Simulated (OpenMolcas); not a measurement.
# BClO (boron chloride oxide): a chain of runs, part 2 of 2

OpenMolcas 26.06. Earlier steps stand in the parts before.

### 5 The energy at SC-NEVPT2(6,6)/STO-3G (run 4)

File step4.input:

```
&GATEWAY
 BasLib=$CurrDir
 Coord
 3
 angstrom
 O        2.265257       1.345616       1.392906
 B        1.358777       0.806036       0.835386
 Cl      -1.132640      -0.672810      -0.696460
 Basis=STO-3G
 Group=NoSym

&SEWARD

&RASSCF
 FileOrb=$CurrDir/step2.RasOrb
 Spin=1
 Nactel=6 0 0
 Inactive=12
 Ras2=6
 OrbListing=Nothing
 OrbAppear=Compact

&CASPT2
 SC-NEVPT2
 Frozen=7
```

The basis set STO-3G is read from a file made from the Basis Set Exchange's data (not shown).

The run is started by

```
$ export MOLCAS_MEM=1860
$ pymolcas step4.input > step4.log
```

Standard output (excerpt; [...] marks lines left out):

```text
--- Start Module: gateway ---
[...]
--- Stop Module: gateway /rc=_RC_ALL_IS_WELL_ ---
[...]
      Basis functions           19
[...]
--- Start Module: rasscf ---
[...]
      Number of active orbitals                  6
[...]
      Spin quantum number                      0.0
[...]
      Active orbitals                            6
[...]
      Number of CSFs                           175
[...]
      Number of root(s) required                 1
[...]
      Convergence after  4 iterations
[...]
      printout of CI-coefficients larger than  0.05 for root  1
      energy=    -552.800939
      conf/sym  111111     Coeff  Weight
             1  222000  -0.77034 0.59342
            11  220200   0.56286 0.31681
            18  2udud0  -0.10335 0.01068
            26  u2du0d  -0.10335 0.01068
            31  202020   0.10421 0.01086
            39  ud20ud   0.09257 0.00857
[...]
      Natural orbitals and occupation numbers for root  1
      sym 1:   1.921897   1.921897   1.295343   0.704641   0.078111   0.078111
      ************************************************************************************************************************
      *                                                    Final results                                                     *
[...]
::    RASSCF root number  1 Total energy:   -552.80093945
[...]
      Total electronic charge=   30.000000
      Total            charge=   -0.000000
[...]
      Dipole Moment (debye):
      Origin of the operator (angstrom)=    0.1869    0.1108    0.1149
                   X= -7.3337E-01               Y= -4.3684E-01               Z= -4.5109E-01           Total=  9.6548E-01
      Quadrupole Moment (debye*angstrom):
[...]
--- Stop Module: rasscf /rc=_RC_ALL_IS_WELL_ ---
--- Start Module: caspt2 ---
[...]
 ###    WARNING: User changed nr of frozen orbitals.                         ###
 ###############################################################################
[...]
      E2 (Variational):          -0.0331107269
[...]
      E2 (Variational):          -0.0328153159
      Total energy:            -552.8337547687
[...]
      Reference weight:           0.98688
[...]
::    SC-NEVPT2 Root  1     Total energy:   -552.83375477
[...]
--- Stop Module: caspt2 /rc=_RC_ALL_IS_WELL_ ---
[...]
```

It took 1.6 s on 1 thread of Arm Neoverse V2, shared host; peak memory 0.37 GiB.

### 6 What came out

This closing draws on all 2 parts.

| quantity | value |
| --- | --- |
| run 1, UHF/STO-3G: total energy | -552.71791 Eh |
| run 1, UHF/STO-3G: dipole moment | 1.55 D |
| run 1, UHF/STO-3G: HOMO energy | -10.87 eV |
| run 1, UHF/STO-3G: LUMO energy | 1.45 eV |
| run 1, UHF/STO-3G: HOMO–LUMO gap | 12.32 eV |
| run 1, UHF/STO-3G: ⟨S²⟩ | 1.156 |
| run 2, CASSCF(6,6)/STO-3G: total energy | -552.80094 Eh |
| run 2, CASSCF(6,6)/STO-3G: dipole moment (CASSCF density) | 0.97 D |
| run 4, SC-NEVPT2(6,6)/STO-3G: total energy | -552.83375 Eh |
| run 4, SC-NEVPT2(6,6)/STO-3G: dipole moment (CASSCF density) | 0.97 D |
| run 3, CASPT2(6,6)/STO-3G | no result (crashed) |

**Reading.** ⟨S²⟩ (run 1, UHF/STO-3G) is 1.16 where a pure singlet has 0.00: the reference is spin-contaminated. Mulliken charges (run 1, UHF/STO-3G) run from -0.26 on O1 to +0.27 on B2; they depend strongly on the basis. Mulliken charges (run 2, CASSCF(6,6)/STO-3G) run from -0.20 on O1 to +0.21 on B2; they depend strongly on the basis. 1 of the 4 runs did not end normally.
